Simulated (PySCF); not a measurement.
Molecule: `Cc1ccoc1`, C5H6O.

Cartesian coordinates in Å; atom numbers follow the order of the lines, from 1:
```xyz
12

C    -1.711   -0.136   -0.381
C    -0.275    0.057   -0.029
C     0.802   -0.876   -0.215
C     1.924   -0.263    0.254
O     1.630    0.967    0.714
C     0.304    1.154    0.541
H    -2.304    0.757   -0.139
H    -1.835   -0.342   -1.456
H    -2.147   -0.988    0.166
H     0.739   -1.875   -0.644
H     2.966   -0.567    0.323
H    -0.094    2.112    0.866
```

Geometry PBE0-D3(BJ)/def2-SVP throughout; GIAO in PySCF 2.14, gas phase, one conformer, non-relativistic; equivalent atoms averaged; basis pcSseg-2.

(1) How do the shifts δ (against TMS, H2O at the same level) depend on the functional? (a selection of nuclei; ppm; last column core-seconds on shared hosts with different chips, so compare them loosely; the GGAs took longer than the global hybrids here, which isn't the general rule, and the cause wasn't traced)

(2) Which nucleus among those listed moves most, in ppm?

## Answers

(1) 
```tsv
functional	kind	C4	C6	C2	C3	C1	O5	H11	H12	H10	core-s
HF	Hartree–Fock	153.5	147.7	129.7	119.3	11.3	257.1	7.54	7.39	6.53	19
LDA	LDA	153.3	149.4	134.6	123.9	10.4	315.9	7.38	7.22	6.51	44
PBE	GGA	148.1	144.5	129.7	118.9	12.0	305.1	7.39	7.23	6.43	53
BLYP	GGA	148.6	145.0	131.0	119.0	12.3	304.5	7.37	7.22	6.39	52
BP86	GGA	147.8	144.2	129.5	118.7	12.2	302.1	7.38	7.22	6.41	52
OPBE	GGA	142.6	139.5	124.2	114.9	13.0	294.7	7.42	7.26	6.43	52
KT2	GGA	141.2	137.7	121.4	111.0	11.5	289.8	7.43	7.29	6.38	51
KT3	GGA	139.4	136.2	120.4	110.1	12.6	285.9	7.42	7.27	6.35	99
B97-D	GGA	144.3	140.8	126.4	115.4	12.8	292.7	7.37	7.22	6.37	51
B3LYP	global hybrid	151.3	147.3	132.2	120.9	12.0	298.1	7.42	7.27	6.46	40
PBE0	global hybrid	151.0	147.1	130.9	120.8	11.9	296.6	7.45	7.30	6.51	41
mPW1PW91	global hybrid	151.2	147.3	131.1	121.0	12.0	296.0	7.44	7.29	6.49	40
WP04	global hybrid	151.3	148.1	132.7	121.8	13.9	285.4	7.24	7.10	6.26	33
B97-2	global hybrid	148.0	144.2	128.4	118.2	12.4	290.4	7.42	7.27	6.45	33
BHandHLYP	global hybrid	153.7	149.1	132.6	121.8	11.6	285.6	7.48	7.34	6.53	32
CAM-B3LYP	range-separated hybrid	155.0	150.6	134.5	123.5	11.2	295.2	7.47	7.32	6.54	44
wB97X-D	range-separated hybrid	152.9	148.7	132.7	122.2	11.8	291.9	7.46	7.31	6.53	44
LC-wPBE	range-separated hybrid	157.8	153.4	135.6	126.1	11.4	289.4	7.48	7.33	6.58	61
```

(2) O5 (aromatic ring oxygen): from 257.1 ppm with HF to 315.9 ppm with LDA. The smallest spread is 0.30 ppm, at H12. Proton shifts span only some 12 ppm, so a few tenths of a ppm matter as much there as several ppm in carbon.

Hardware used for the timed runs behind this: one thread of Arm Neoverse V1 (where recorded). Some machines were shared with other jobs.
